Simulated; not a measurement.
Antifluorite Na2Se, treated with PBEsol (PAW).

Numerical settings: plane-wave cutoff 500 eV, 10×10×10 k mesh, Fermi–Dirac smearing 0.05 eV, scalar-relativistic PAW data made under PBE.

Computed at the level's own relaxed cell.

**Question.** Estimate the equilibrium volume per atom, equilibrium lattice constant a and band gap that the calculation returns.

**Answer.** 
* **equilibrium volume per atom**: 25.86 Å³/atom
* **equilibrium lattice constant a**: 6.770 Å
* **band gap**: 2.00 eV (on the SCF k mesh)

Spin–orbit coupling is not included.

The result took around 25 core-seconds (rough).

The program is a code for electronic structure.
